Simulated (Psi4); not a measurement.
# CHNS (isothiocyanic acid): wB97X/def2-TZVP

Aim: the energy change on altering one bond length of CHNS (isothiocyanic acid) at wB97X/def2-TZVP, from 2 runs. 

Program for the calculation: Psi4 1.11.

1 further run of the same task is left out (set aside as unsound or not needed).

## (1) The structure to begin with

CHNS has 4 atoms, charge 0, and is taken as a singlet. As SMILES, `N=C=S`. The coordinates come from a PBE0-D4/def2-TZVP relaxation.

Bond lengths: N1–C2 1.197 Å, C2–S3 1.563 Å, N1–H4 1.004 Å. Angles: N1–C2–S3 174.4°, C2–N1–H4 132.5°.

## (2) Energy and forces at wB97X/def2-TZVP

Contents of calc.py:

```python
import psi4

psi4.set_memory('2200 MB')
psi4.set_num_threads(1)
psi4.set_output_file('output.dat', False)

molecule = psi4.geometry("""
0 1
N     -0.250070     0.634650    -0.475270
C      0.306250    -0.206190     0.170680
S      1.162880    -1.237190     0.975330
H     -1.219070     0.808720    -0.670740
symmetry c1
""")

psi4.set_options({
    'basis': 'def2-TZVP',
    'puream': True,
    'e_convergence': 1e-09,
    'd_convergence': 1e-08,
    'scf_type': 'pk',
    'dft_radial_points': 99,
    'dft_spherical_points': 590,
})

e, wfn = psi4.gradient('wb97x', molecule=molecule, return_wfn=True)
psi4.oeprop(wfn, 'DIPOLE', 'LOWDIN_CHARGES', 'MULLIKEN_CHARGES')
print('gradient / Eh bohr^-1')
print(e.np.round(6))
print(f'energy = {wfn.energy():.10f} Eh')
```

On the command line:

```sh
$ python calc.py
```

output.dat:

```text
[...]
  Running in c1 symmetry.
[...]
  Nuclear repulsion =   80.201261281549932
[...]
  Multiplicity = 1
[...]
  Nalpha       = 15
  Nbeta        = 15
[...]
    Number of basis functions: 105
[...]
   @RKS iter   1:  -491.52611710859628   -4.34898e-01   5.73523e-03 ADIIS/DIIS
[...]
   @RKS iter  13:  -491.65143627275518   -3.01270e-12   4.08289e-09 DIIS
[...]
    Orbital Energies [Eh]
    ---------------------
    Doubly Occupied:
       1A    -88.844089     2A    -14.429103     3A    -10.385378
       4A     -8.033985     5A     -5.995713     6A     -5.990203
       7A     -5.988510     8A     -1.093963     9A     -0.919616
      10A     -0.734397    11A     -0.562234    12A     -0.529331
      13A     -0.528722    14A     -0.374429    15A     -0.360514
[...]
  @RKS Final Energy:  -491.65143627275518
   => Energetics <=
    Nuclear Repulsion Energy =             80.2012612815499324
    One-Electron Energy =                -834.8840785884215165
    Two-Electron Energy =                 291.5122931383031073
    DFT Exchange-Correlation Energy =     -28.4809121041867215
    Empirical Dispersion Energy =           0.0000000000000000
    VV10 Nonlocal Energy =                  0.0000000000000000
    Total Energy =                       -491.6514362727551770
[...]
  -Total Gradient:
     Atom            X                  Y                   Z
    ------   -----------------  -----------------  -----------------
       1       -0.000785554109     0.004246219320    -0.003115795852
       2        0.001433944674    -0.004173566949     0.003110494716
       3        0.000449461663    -0.000000698842     0.000032883758
       4       -0.001081057943    -0.000101340226    -0.000005198658
[...]
 Multipole Moments:
 ------------------------------------------------------------------------------------
     Multipole            Electronic (a.u.)      Nuclear  (a.u.)        Total (a.u.)
 ------------------------------------------------------------------------------------
 L = 1.  Multiply by 2.5417464519 to convert [e a0] to [Debye]
 Dipole X            :          0.9272466           -1.6999670           -0.7727203
 Dipole Y            :         -1.0299450            1.2503437            0.2203987
 Dipole Z            :          0.8089990           -1.0236483           -0.2146493
 Magnitude           :                                                    0.8317131
[...]
  Mulliken Charges: (a.u.)
   Center  Symbol    Alpha    Beta     Spin     Total
       1     N     3.65770  3.65770  0.00000 -0.31540
       2     C     2.91871  2.91871  0.00000  0.16257
       3     S     8.07100  8.07100  0.00000 -0.14200
       4     H     0.35258  0.35258  0.00000  0.29483
   Total alpha = 15.00000, Total beta = 15.00000, Total charge = -0.00000
  Lowdin Charges: (a.u.)
   Center  Symbol    Alpha    Beta     Spin     Total
       1     N     3.49022  3.49022  0.00000  0.01957
       2     C     3.28462  3.28462  0.00000 -0.56925
[...]
```

Standard output:

```text
gradient / Eh bohr^-1
[[-7.860e-04  4.246e-03 -3.116e-03]
 [ 1.434e-03 -4.174e-03  3.110e-03]
 [ 4.490e-04 -1.000e-06  3.300e-05]
 [-1.081e-03 -1.010e-04 -5.000e-06]]
energy = -491.6514362728 Eh
```

It took 34 s on 1 thread of Intel Xeon Platinum 8259CL at 2.50GHz (Skylake/Cascade Lake), shared host; peak memory 1.1 GiB.

## (3) The distorted shape: the energy at wB97X/def2-TZVP

Contents of job.in:

```
memory 2200 mb

molecule molecule1 {
  0 1
  N     -0.104708     0.608537    -0.445947
  C      0.451612    -0.232303     0.200003
  S      1.308242    -1.263303     1.004653
  H     -1.219070     0.808720    -0.670740
  symmetry c1
}

set {
  basis                def2-TZVP
  puream               true
  e_convergence        1e-09
  d_convergence        1e-08
  scf_type             pk
  dft_radial_points    99
  dft_spherical_points 590
}

e_tot, wfn = energy('wb97x', return_wfn=True)
oeprop(wfn, 'LOWDIN_CHARGES', 'MAYER_INDICES', 'DIPOLE')
```

On the command line:

```sh
$ psi4 job.in job.out -n 1
```

job.out:

```text
[...]
  Running in c1 symmetry.
[...]
  Nuclear repulsion =   79.537326702886858
[...]
  Multiplicity = 1
[...]
  Nalpha       = 15
  Nbeta        = 15
[...]
    Number of basis functions: 105
[...]
   @RKS iter   1:  -491.51716058218545   -4.88051e-01   5.53391e-03 DIIS/ADIIS
[...]
   @RKS iter  13:  -491.63636421172112   -2.27374e-12   3.81951e-09 DIIS
[...]
    Orbital Energies [Eh]
    ---------------------
    Doubly Occupied:
       1A    -88.841991     2A    -14.438288     3A    -10.381501
       4A     -8.031909     5A     -5.993647     6A     -5.988195
       7A     -5.986350     8A     -1.084008     9A     -0.914411
      10A     -0.696606    11A     -0.559254    12A     -0.525864
      13A     -0.525120    14A     -0.371300    15A     -0.357535
[...]
  @RKS Final Energy:  -491.63636421172112
   => Energetics <=
    Nuclear Repulsion Energy =             79.5373267028868582
    One-Electron Energy =                -833.7034147639019466
    Two-Electron Energy =                 290.9664731593099987
    DFT Exchange-Correlation Energy =     -28.4367493100160118
    Empirical Dispersion Energy =           0.0000000000000000
    VV10 Nonlocal Energy =                  0.0000000000000000
    Total Energy =                       -491.6363642117211157
[...]
 Multipole Moments:
 ------------------------------------------------------------------------------------
     Multipole            Electronic (a.u.)      Nuclear  (a.u.)        Total (a.u.)
 ------------------------------------------------------------------------------------
 L = 1.  Multiply by 2.5417464519 to convert [e a0] to [Debye]
 Dipole X            :          0.9554251           -1.8338526           -0.8784276
 Dipole Y            :         -1.0209755            1.2743951            0.2534196
 Dipole Z            :          0.8045754           -1.0506562           -0.2460809
 Magnitude           :                                                    0.9467905
[...]
```

Run time: 18 s. Hardware: 1 thread of Intel Xeon Platinum 8259CL at 2.50GHz (Skylake/Cascade Lake), shared host; peak memory 1.1 GiB.

## (4) Results

Level: wB97X/def2-TZVP.

| quantity | value |
| --- | --- |
| first shape: total energy | -491.65144 Eh |
| first shape: dipole moment | 2.11 D |
| first shape: HOMO energy | -9.81 eV |
| first shape: LUMO energy | 1.07 eV |
| first shape: HOMO–LUMO gap | 10.88 eV |
| first shape: largest force on an atom | 0.278 eV/Å |
| distorted shape: total energy | -491.63636 Eh |
| distorted shape: dipole moment | 2.41 D |
| distorted shape: HOMO energy | -9.73 eV |
| distorted shape: LUMO energy | 0.69 eV |
| distorted shape: HOMO–LUMO gap | 10.42 eV |
| energy change with the N1–H4 bond stretched from 1.004 to 1.154 Å | 0.410 eV |

In words: With the N1–H4 bond stretched from 1.004 to 1.154 Å the energy rises by 0.41 eV (9.5 kcal/mol). The first shape isn't relaxed at this level, so the change isn't measured from a minimum. The largest force (first shape) is 0.28 eV/Å: the shape isn't a stationary point for this species at this level.
